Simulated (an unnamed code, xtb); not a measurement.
System: C3H4 (charge 0, triplet). 
Coordinates optimised at B3LYP-D3(BJ)/def2-TZVP (unnamed code):
```
C
C 1 1.3518
C 1 1.3518 2 141.84
H 3 1.0828 1 122.16 2 -180.00
H 2 1.0828 1 122.16 3 180.00
H 3 1.0907 4 116.77 1 180.00
H 2 1.0907 5 116.77 1 -180.00
```
Charge 0, spin multiplicity 3.

Harmonic wavenumbers from GFN2-xTB (xtb, at its own minimum), cm⁻¹: 264, 421, 713, 727, 787, 883, 982, 1172, 1359, 1399, 1594, 2894, 2910, 3069, 3070.

**Question.** Give the harmonic wavenumbers at B3LYP-D3(BJ)/def2-TZVP (unnamed code, finite differences of forces, unscaled).

**Answer.** 308, 444, 747, 772, 772, 906, 1022, 1145, 1399, 1464, 1477, 3058, 3067, 3186, 3187 cm⁻¹. Zero-point energy 32.8 kcal/mol.

**Question.** From these and the geometry, give the ideal-gas thermochemistry at 298.15 K and 1 atm (rigid rotor, harmonic oscillator).

**Answer.** Point group C2v, rotational symmetry number 2. Rotational constants 99.97, 9.564, 8.729 GHz. S(trans) 36.99, S(rot) 19.80, S(vib) 3.23, S(elec, spin only) 2.18, S 62.2 cal/(mol K). H(298) - H(0) 3.04 kcal/mol; G - E(el) 17.3 kcal/mol.
